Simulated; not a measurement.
Molecule: C₅H₁₁N₂O, net charge 0, doublet state. It need not be the lowest isomer of its formula. 
Coordinates optimised at B3LYP-D3(BJ)/def2-TZVP:
```xyz
19

C      1.4448     1.4721     0.1118
N      1.0511     0.2417     0.5873
C      1.9002    -0.4216     1.5704
C      0.0490    -0.5358     0.0030
O      0.0766    -1.7547     0.0862
N     -0.9196     0.1497    -0.7078
C     -1.5642     1.3371    -0.1585
C     -1.8106    -0.6803    -1.5034
H      1.0571     1.8163    -0.8305
H      2.2896     1.9417     0.5852
H      1.3313    -1.1944     2.0773
H      2.2439     0.3199     2.2913
H      2.7656    -0.8862     1.0921
H     -2.4823     1.0615     0.3743
H     -1.8303     2.0240    -0.9646
H     -0.9036     1.8550     0.5286
H     -1.2437    -1.4693    -1.9886
H     -2.2845    -0.0533    -2.2598
H     -2.5919    -1.1472    -0.8927
```
Charge 0, spin multiplicity 2.


Wanted: enthalpy of formation at 298 K (from the atomisation energy, B3LYP-D3(BJ)/def2-TZVP harmonic zero-point and thermal terms from the program, and the atoms' enthalpies of formation in the G2/97 table; no spin-orbit terms, and no core term in the frozen-core levels), in kcal/mol. Correlated levels leave the core frozen unless marked. Open shells are spin-unrestricted. Spin-orbit coupling is left out. No relativistic terms. The coupled-cluster limit lacks core correlation, which all-electron functionals hold. Basis-set limits of correlation are two-point, X^-3; Hartree-Fock from the larger set. [CCSD(T)-MP2]/basis is that difference in the basis named.

| level | program | enthalpy of formation at 298 K (kcal/mol) |
|---|---|---|
| HF/6-31G | unnamed code | 622.7 |
| HF/cc-pVDZ | unnamed code | 544.4 |
| HF/cc-pVTZ | unnamed code | 521.1 |
| BLYP-D3(BJ)/def2-TZVPD | unnamed code + dftd3 | -21.7 |

Task: Estimate the value at RI-MP2/CBS(cc-pVTZ,cc-pVQZ)+[CCSD(T)-MP2]/cc-pVTZ as computed with an electronic-structure code.

Result: -6.5 kcal/mol, so BLYP-D3(BJ)/def2-TZVPD differs from it by -15.2 kcal/mol.
